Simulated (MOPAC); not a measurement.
# C3H5FS (SMILES CC(=S)CF): PM6-ORG

Aim: the vertical ionisation energy of C3H5FS at PM6-ORG, from 2 runs. 

Program for the calculation: MOPAC 23.2.5.

11 further runs of the same task are left out: 1 that didn't finish, 10 set aside as unsound or not needed.

### 1 Starting point

C3H5FS has 10 atoms, charge 0, and is taken as a singlet. As SMILES, `CC(=S)CF`. Geometry: optimised at PM6-ORG. This is one conformer, not always the lowest.

Bond lengths: C1–C2 1.492 Å, C2–S3 1.602 Å, C2–C4 1.512 Å, C4–F5 1.368 Å, C1–H6 1.101 Å, C1–H7 1.098 Å, C1–H8 1.101 Å, C4–H9 1.104 Å, C4–H10 1.104 Å. Some angles: C1–C2–S3 124.9°, C1–C2–C4 114.8°, S3–C2–C4 120.4°, C2–C4–F5 110.0°, C2–C1–H6 110.9°, C2–C1–H7 115.1°, C2–C1–H8 110.9°, C2–C4–H9 113.3°, C2–C4–H10 113.3°, F5–C4–H9 104.6°.

### 2 Vibrational wavenumbers at PM6-ORG

File job.mop:

```
PM6-ORG FORCE THERMO(200,600,200) AUX(PRECISION=6) T=10M THREADS=1
frequencies of C3H5FS

C      0.463797 1    -0.561296 1     1.038945 1
C      0.263849 1    -0.407272 1    -0.431377 1
S      0.873616 1    -1.383067 1    -1.545869 1
C     -0.586059 1     0.776702 1    -0.834075 1
F     -0.996553 1     1.457308 1     0.279813 1
H      0.949343 1     0.330492 1     1.464525 1
H      1.073528 1    -1.424265 1     1.338784 1
H     -0.501526 1    -0.662073 1     1.558624 1
H     -1.521440 1     0.489354 1    -1.345563 1
H     -0.036658 1     1.525191 1    -1.431718 1
```

Run with:

```
$ mopac job.mop
```

job.out, shortened:

```text
MOPAC v23.2.5
PM6-ORG CALCULATION RESULTS
[...]
           Empirical Formula: C3 H5 S F  =    10 atoms
      MOLECULAR POINT GROUP   :   Cs
[...]
 DIPOLE           X         Y         Z       TOTAL
 POINT-CHG.    -0.427    -0.666    -0.009     0.791
 HYBRID        -0.076     0.030     0.000     0.081
 SUM           -0.502    -0.636    -0.008     0.810
          GRADIENT NORM =   0.09133
[...]
          ZERO POINT ENERGY      42.910 KCAL/MOL
[...]
 FREQUENCY            28.96         C  4 -- F  5         +28.2% (999.0%)      0.0%
[...]
 FREQUENCY           182.27         C  1 -- H  6         +34.2% (255.1%)      0.0%
[...]
 FREQUENCY          2761.43         C  4 -- H 10         +49.3% ( 71.5%)     92.2%
[...]
 FREQUENCY          2827.37         C  1 -- H  6         +48.8% ( 70.4%)     96.5%
[...]
 FREQUENCY          2838.43         C  1 -- H  7         +67.6% ( 83.0%)     99.5%
[...]
 FREQUENCY          2864.53         C  4 -- H  9         +48.9% ( 70.6%)     97.3%
[...]
   TEMP. (K)   PARTITION FUNCTION   H.O.F.    ENTHALPY  HEAT CAPACITY ENTROPY
                                   KCAL/MOL   CAL/MOLE    CAL/K/MOL  CAL/K/MOL
 298.00  VIB.     0.3199D+02                  2031.4738    13.8858    13.7033
         ROT.     0.1373D+06                   888.2803     2.9808    26.4899
         INT.     0.4393D+07                  2919.7541    16.8666    40.1932
         TRA.     0.8549D+27                  1480.4672     4.9680    39.4715
         TOT.                      -39.224    4400.2213    21.8346    79.6646
 200.00  VIB.     0.1039D+02                   911.9601     9.0650     9.2116
         ROT.     0.7551D+05                   596.1613     2.9808    25.3012
[...]
           FORCE CONSTANT IN CARTESIAN COORDINATES (Millidynes/A)
    ATOM   CHEMICAL       X               Y               Z
   NUMBER   SYMBOL  FORCE CONSTANT  FORCE CONSTANT  FORCE CONSTANT
      1       C        7.935084        7.595229        6.915993
      2       C        8.162637        8.455908        2.458854
      3       S        2.696410        4.998164        0.193453
      4       C        8.199950        8.105135        7.059155
      5       F        4.218899        4.190952        0.533408
      6       H        1.214338        1.240877        2.704628
      7       H        1.513779        3.409077        0.380616
      8       H        1.214271        1.235478        2.710094
      9       H        1.829331        0.912669        2.922218
     10       H        1.829231        0.914992        2.919994
[...]
 * JOB ENDED NORMALLY *
[...]
```

It took 0.14 s on 1 thread of Intel Xeon 6975P-C (Granite Rapids), shared host.

### 3 The doublet cation: the energy at PM6-ORG

File run.mop:

```
pm6-org 1scf disp doublet uhf charge=1 threads=1 aux(precision=6)
C3H5FS

C      0.463797 1    -0.561296 1     1.038945 1
C      0.263849 1    -0.407272 1    -0.431377 1
S      0.873616 1    -1.383067 1    -1.545869 1
C     -0.586059 1     0.776702 1    -0.834075 1
F     -0.996553 1     1.457308 1     0.279813 1
H      0.949343 1     0.330492 1     1.464525 1
H      1.073528 1    -1.424265 1     1.338784 1
H     -0.501526 1    -0.662073 1     1.558624 1
H     -1.521440 1     0.489354 1    -1.345563 1
H     -0.036658 1     1.525191 1    -1.431718 1
```

Run with:

```
$ mopac run.mop
```

run.out, shortened:

```text
MOPAC v23.2.5
PM6-ORG CALCULATION RESULTS
[...]
           Empirical Formula: C3 H5 S F  =    10 atoms
      MOLECULAR POINT GROUP   :   Cs
[...]
     SCF FIELD WAS ACHIEVED
[...]
                              SUM =        161.05880 KCAL/MOL = FINAL HEAT OF FORMATION
          TOTAL ENERGY            =      -1067.80107 EV
          ELECTRONIC ENERGY       =      -3257.82207 EV
          CORE-CORE REPULSION     =       2190.02100 EV
          COSMO AREA              =        121.48 SQUARE ANGSTROMS
          COSMO VOLUME            =        110.34 CUBIC ANGSTROMS
          IONIZATION POTENTIAL    =         15.494778 EV
          ALPHA SOMO LUMO (EV)    =        -15.495 -6.768
          BETA  SOMO LUMO (EV)    =        -16.094 -8.380
          NO. OF ALPHA ELECTRONS  =         15
          NO. OF BETA  ELECTRONS  =         14
          MOLECULAR WEIGHT        =         92.1309         POINT GROUP:  Cs
[...]
              NET ATOMIC CHARGES AND DIPOLE CONTRIBUTIONS
  ATOM NO.   TYPE          CHARGE      No. of ELECS.   s-Pop       p-Pop       d-Pop
    1          C          -0.156606        4.1566     0.97630     3.18031
    2          C          -0.076553        4.0766     1.14488     2.93167
    3          S           0.721036        5.2790     1.95112     3.25195     0.07590
    4          C           0.152069        3.8479     1.02709     2.82084
    5          F          -0.188742        7.1887     1.98096     5.20778
    6          H           0.128611        0.8714     0.87139
    7          H           0.094574        0.9054     0.90543
    8          H           0.128709        0.8713     0.87129
    9          H           0.098389        0.9016     0.90161
   10          H           0.098515        0.9015     0.90149
 DIPOLE           X         Y         Z       TOTAL
 POINT-CHG.     2.523    -3.896    -3.311     5.702
 HYBRID         0.013    -0.002     0.198     0.198
 SUM            2.536    -3.898    -3.113     5.596
[...]
                    (S**2)  =    0.796640
[...]
 * JOB ENDED NORMALLY *
[...]
```

Run time: 0.04 s. Hardware: 1 thread of Intel Xeon 6975P-C (Granite Rapids), shared host.

### 4 Summary of results

At PM6-ORG:

| quantity | value |
| --- | --- |
| run 2, PM6-ORG: heat of formation | -39.2 kcal/mol |
| run 2, PM6-ORG: lowest harmonic wavenumber | 29 cm⁻¹ |
| run 2, PM6-ORG: highest harmonic wavenumber | 2865 cm⁻¹ |
| run 2, PM6-ORG: zero-point energy | 179.5 kJ/mol |
| doublet cation: total energy | -39.24097 Eh |
| doublet cation: HOMO energy (over α and β) | -15.49 eV |
| doublet cation: LUMO energy (over α and β) | -8.38 eV |
| doublet cation: dispersion energy | -64.79 kJ/mol |
| doublet cation: heat of formation | 161.1 kcal/mol |
| doublet cation: ⟨S²⟩ | 0.797 |
| vertical ionisation energy (to the doublet cation) | 8.685 eV |

Removing an electron at fixed nuclei costs 8.69 eV (838 kJ/mol). All 24 modes (run 2, PM6-ORG) are real, though the softest (29 cm⁻¹) is within numerical noise.
